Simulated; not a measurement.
Diatomic SH, multiplicity 2 (the spin of the measured ground state).

```json
[
 {"level": "SVWN5/def2-TZVPP", "bond energy D_e (eV)": "4.317"},
 {"level": "PBE/def2-TZVPP", "bond energy D_e (eV)": "3.815"},
 {"level": "r2SCAN/def2-TZVPP", "bond energy D_e (eV)": "3.843"},
 {"level": "B97M-V/def2-TZVPP", "bond energy D_e (eV)": "3.879"},
 {"level": "B3LYP/def2-TZVPP", "bond energy D_e (eV)": "3.820"},
 {"level": "PBE0/def2-TZVPP", "bond energy D_e (eV)": "3.757"},
 {"level": "CAM-B3LYP/def2-TZVPP", "bond energy D_e (eV)": "3.814"},
 {"level": "wB97X-V/def2-TZVPP", "bond energy D_e (eV)": "3.851"},
 {"level": "wB97M-V/def2-TZVPP", "bond energy D_e (eV)": "3.851"},
 {"level": "B2PLYP/def2-TZVPP", "bond energy D_e (eV)": "3.748"},
 {"level": "CCSD/def2-TZVPP", "bond energy D_e (eV)": "3.637"},
 {"level": "CCSD/def2-QZVPP", "bond energy D_e (eV)": "3.705"},
 {"level": "CCSD(T)/def2-TZVPP", "bond energy D_e (eV)": "3.677"},
 {"level": "CCSD(T)/def2-QZVPP", "bond energy D_e (eV)": "3.750"}
]
```

The rows run from 3.637 (CCSD/def2-TZVPP) to 4.317 eV (SVWN5/def2-TZVPP). From def2-TZVPP to def2-QZVPP CCSD(T) changes by 0.073. The 10 functionals in def2-TZVPP without D3 or D4 span 0.570, from B2PLYP to SVWN5.

D_e counts from the fitted minimum to each atom's lowest state at the same level, without counterpoise.

Cores are frozen in the correlated methods.

The values were computed with an electronic-structure code (Gaussian orbitals). Values without a source in brackets are computed.

The program is a first-principles code.
